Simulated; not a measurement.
# H2ClO (doublet): trial inputs and their diagnosis at distance Cl1–H2 along a hydrogen transfer = 1.398 Å

1 input is run for H2ClO (doublet) as typed; the log has to tell whether the result can be used and what must change.

Program: an electronic-structure code, Gaussian basis. Level of theory: the settings change from run to run. These are calculated values, not measurements.

10 further runs of the same task are left out: 2 for a mislabelled method, 2 for a known fault of the program, 4 that didn't finish, 2 set aside as unsound or not needed.

### 1 The geometry

The geometry derives from fragments relaxed apart (PBE0/def2-TZVP) and kept rigid, so it is no stationary point. A hydrogen atom is moved between rigid fragments.

4 atoms, charge 0, spin multiplicity 2.

Atoms are counted from 1 here; the program's logs count them from 0.

Bond lengths: Cl1–H2 1.398 Å, H2–O3 1.148 Å, O3–H4 0.973 Å. Angles: Cl1–H2–O3 180.0°, H2–O3–H4 105.0°.

### 2 Attempt 1

File in.yaml:

```yaml
crystal:
  periodic: [false, false, false]
  atoms:
    - {symbol: Cl, position_ang: [-0.840941, 0.017719, 0.000000]}
    - {symbol: H, position_ang: [0.557059, 0.017719, 0.000000]}
    - {symbol: O, position_ang: [1.705059, 0.017719, 0.000000]}
    - {symbol: H, position_ang: [1.956918, -0.922231, 0.000000]}
basis:
  gaussian: {orbitals: cc-pVDZ, point_charges: [{charge: -1.00, position_ang: [5.597, -0.661, -0.888]}]}
magnetization: {spin_polarized: false, initial_magnetization: 1}
hamiltonian: {xc: pbe}
correlation: {method: fic_mrcisd_q, electrons: outside_noble_gas, active_space: {window: {electrons: 3, orbitals: 3}}}
accuracy: high
```

Launch:

```sh
> dft run in.yaml --threads 1 --pin off --events-out ev --progress --plain --max-ram 2393MiB
```

Log:

```text
Error: invalid value for `correlation.active_space`: it starts from restricted Hartree–Fock orbitals; set hamiltonian.xc: hf without magnetization.spin_polarized
```

It took 0.03 s on 1 thread of Arm Neoverse V2, shared host.

What is wrong: The run was refused. An active space is asked on a functional's orbitals. To mend it, start from Hartree-Fock.

### 3 How the runs ended

```csv
attempt,level,ended,cause,time
1,"MRCISD+Q(3,3)/cc-pVDZ",refused,an active space is asked on a functional's orbitals,0.03 s
```

1 refused.
